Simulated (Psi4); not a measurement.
# C2H5NO (Acetaldoxime) at MP2/def2-SVP

Aim: the vertical ionisation energy of C2H5NO (Acetaldoxime) at MP2/def2-SVP, from 2 runs. The job is set up through a Python script.

The calculation is run with Psi4 1.11.

2 further runs of the same task are left out: 2 set aside as unsound or not needed.

## (1) The molecule

C2H5NO: 9 atoms, total charge 0, spin state singlet. As SMILES, `C/C=N/O`. The shape is that of a PBE0-D4/def2-TZVP optimisation. This is one conformer, not always the lowest.

Bond lengths: C1–C2 1.484 Å, C2–N3 1.265 Å, N3–O4 1.386 Å, C1–H5 1.094 Å, C1–H6 1.090 Å, C1–H7 1.094 Å, C2–H8 1.092 Å, O4–H9 0.961 Å. Some angles: C1–C2–N3 120.1°, C2–N3–O4 111.8°, C1–C2–H8 119.8°, N3–C2–H8 120.1°, C2–C1–H5 110.7°, C2–C1–H6 110.4°, C2–C1–H7 110.7°, N3–O4–H9 102.9°, H5–C1–H6 109.0°, H5–C1–H7 107.0°.

## (2) A single-point energy at MP2/def2-SVP

c2h5no.py reads:

```python
import psi4

psi4.set_memory('1600 MB')
psi4.set_num_threads(1)
psi4.set_output_file('output.dat', False)

mol = psi4.geometry("""
C     -0.999280     0.587920     0.688160
C     -0.158930    -0.219510    -0.230580
N      1.101880    -0.122630    -0.187900
O      1.712900    -0.949740    -1.116540
H     -1.619700    -0.060530     1.313900
H     -0.373670     1.207730     1.329990
H     -1.679180     1.232480     0.123170
H     -0.631750    -0.898110    -0.944170
H      2.647720    -0.777630    -0.976020
symmetry c1
""")

psi4.set_options({
    'puream': True,
    'e_convergence': 1e-09,
    'd_convergence': 1e-08,
    'scf_type': 'pk',
    'num_frozen_docc': 4,
    'mp2_type': 'conv',
})

E, wfn = psi4.energy("mp2/def2-SVP", return_wfn=True)
print(f'mp2/def2-SVP energy: {E:.10f} Eh')
```

Run with:

```console
python c2h5no.py
```

output.dat:

```text
[...]
  Running in c1 symmetry.
[...]
  Nuclear repulsion =  118.021263467320495
[...]
  Multiplicity = 1
[...]
  Nalpha       = 16
  Nbeta        = 16
[...]
    Number of basis functions: 81
[...]
   @RHF iter   1:  -207.64029692451149   -7.09709e-01   4.67145e-03 DIIS/ADIIS
[...]
   @RHF iter  13:  -207.72871911764634   -1.44951e-12   3.11445e-09 DIIS
[...]
    Orbital Energies [Eh]
    ---------------------
    Doubly Occupied:
       1A    -20.582890     2A    -15.613054     3A    -11.274658
       4A    -11.238207     5A     -1.409734     6A     -1.151253
       7A     -0.973358     8A     -0.769184     9A     -0.719688
      10A     -0.652182    11A     -0.606969    12A     -0.567579
      13A     -0.565893    14A     -0.543820    15A     -0.437838
      16A     -0.385789
[...]
  @RHF Final Energy:  -207.72871911764634
   => Energetics <=
    Nuclear Repulsion Energy =            118.0212634673204946
    One-Electron Energy =                -516.5157727839382460
    Two-Electron Energy =                 190.7657901989713878
    Total Energy =                       -207.7287191176463352
[...]
 Multipole Moments:
 ------------------------------------------------------------------------------------
     Multipole            Electronic (a.u.)      Nuclear  (a.u.)        Total (a.u.)
 ------------------------------------------------------------------------------------
 L = 1.  Multiply by 2.5417464519 to convert [e a0] to [Debye]
 Dipole X            :          3.3879044           -3.7131397           -0.3252353
 Dipole Y            :         -1.4881981            1.5912147            0.1030166
 Dipole Z            :         -1.7846357            1.9126704            0.1280347
 Magnitude           :                                                    0.3643944
[...]
	SCS-MP2 Total Energy (a.u.)        :  -208.34774943234419
	SOS-MP2 Total Energy (a.u.)        :  -208.29608520634906
	SCSN-MP2 Total Energy (a.u.)       :  -208.00150623090070
[...]
	SOS-PI-MP2 Total Energy (a.u.)     :  -208.39064622113287
[...]
	MP2 Total Energy (a.u.)            :  -208.35651686955075
[...]
```

The script printed:

```text
mp2/def2-SVP energy: -208.3565168696 Eh
```

It took 2.1 s on 1 thread of AMD EPYC 9R45 (Zen 5), shared host; peak memory 0.37 GiB.

## (3) The doublet cation

c2h5no.py, as its differences from that of step 2:

```diff
@@ -4,5 +4,6 @@
 psi4.set_num_threads(1)
-psi4.set_output_file('output.dat', False)
+psi4.core.set_output_file('c2h5no.out', False)
 
 mol = psi4.geometry("""
+1 2
 C     -0.999280     0.587920     0.688160
@@ -17,2 +18,4 @@
 symmetry c1
+no_reorient
+no_com
 """)
@@ -20,2 +23,4 @@
 psi4.set_options({
+    'basis': 'def2-SVP',
+    'reference': 'uhf',
     'puream': True,
@@ -26,5 +31,6 @@
     'mp2_type': 'conv',
+    'maxiter': 100,
 })
 
-E, wfn = psi4.energy("mp2/def2-SVP", return_wfn=True)
-print(f'mp2/def2-SVP energy: {E:.10f} Eh')
+e = psi4.energy("mp2", molecule=mol)
+print(f'mp2 energy: {e:.10f} Eh')
```

Run with:

```console
python c2h5no.py
```

c2h5no.out:

```text
[...]
  Running in c1 symmetry.
[...]
  Nuclear repulsion =  118.021263467320495
[...]
  Multiplicity = 2
[...]
  Nalpha       = 16
  Nbeta        = 15
[...]
    Number of basis functions: 81
[...]
   @UHF iter   1:  -207.23678160347959   -3.06194e-01   5.75204e-03 DIIS/ADIIS
[...]
   @UHF iter  24:  -207.38616569775928   -5.88329e-11   8.80251e-09 DIIS
[...]
   @S^2 Observed:                8.773817083E-01
[...]
    Orbital Energies [Eh]
    ---------------------
    Alpha Occupied:
       1A    -20.896990     2A    -16.001973     3A    -11.572964
       4A    -11.450381     5A     -1.739335     6A     -1.482762
       7A     -1.219696     8A     -1.099763     9A     -1.024874
      10A     -0.954970    11A     -0.940608    12A     -0.858513
      13A     -0.793602    14A     -0.786618    15A     -0.759867
      16A     -0.724134
    Alpha Virtual:
      17A     -0.109398    18A     -0.022849    19A      0.007506
      20A      0.036877    21A      0.081430    22A      0.087104
      23A      0.104577    24A      0.181101    25A      0.216036
[...]
  @UHF Final Energy:  -207.38616569775928
   => Energetics <=
    Nuclear Repulsion Energy =            118.0212634673204946
    One-Electron Energy =                -507.4965554196668336
    Two-Electron Energy =                 182.0891262545870291
    Total Energy =                       -207.3861656977592816
  UHF NO Occupations:
  HONO-2 :   14  A 1.9960867
  HONO-1 :   15  A 1.9413923
[...]
 Multipole Moments:
 ------------------------------------------------------------------------------------
     Multipole            Electronic (a.u.)      Nuclear  (a.u.)        Total (a.u.)
 ------------------------------------------------------------------------------------
 L = 1.  Multiply by 2.5417464519 to convert [e a0] to [Debye]
 Dipole X            :        -23.2626773           24.2083743            0.9456970
 Dipole Y            :         10.2601530          -10.4727299           -0.2125769
 Dipole Z            :         12.2988313          -12.5766376           -0.2778063
 Magnitude           :                                                    1.0083195
[...]
	SCS-MP2 Total Energy (a.u.)        :  -207.95800660019495
	SOS-MP2 Total Energy (a.u.)        :  -207.91006963976162
	SCSN-MP2 Total Energy (a.u.)       :  -207.63927284884736
[...]
	SOS-PI-MP2 Total Energy (a.u.)     :  -207.99738696342868
[...]
	MP2 Total Energy (a.u.)            :  -207.96656319739461
[...]
```

Standard output:

```text
mp2 energy: -207.9665631974 Eh
```

Run time: 2.7 s. Hardware: 1 thread of AMD EPYC 9R45 (Zen 5), shared host; peak memory 0.37 GiB.

## (4) Outcome

Level: MP2/def2-SVP, 4 core orbitals frozen.

```
                                                                  quantity          value
                                              singlet C2H5NO: total energy  -208.35652 Eh
                       singlet C2H5NO: HOMO energy (Hartree–Fock orbitals)      -10.50 eV
                       singlet C2H5NO: LUMO energy (Hartree–Fock orbitals)        4.66 eV
                     singlet C2H5NO: HOMO–LUMO gap (Hartree–Fock orbitals)       15.16 eV
               singlet C2H5NO: correlation energy (4 core orbitals frozen)     -627.8 mEh
                                              doublet cation: total energy  -207.96656 Eh
doublet cation: HOMO energy (Hartree–Fock orbitals) (highest over α and β)      -18.16 eV
 doublet cation: LUMO energy (Hartree–Fock orbitals) (lowest over α and β)       -6.95 eV
               doublet cation: correlation energy (4 core orbitals frozen)     -580.4 mEh
                         doublet cation: ⟨S²⟩ of the reference determinant          0.877
                        vertical ionisation energy (to the doublet cation)      10.611 eV
```

In words: The vertical ionisation energy comes to 10.61 eV (245 kcal/mol). ⟨S²⟩ (doublet cation) is 0.88 where a pure doublet has 0.75: the reference is spin-contaminated.
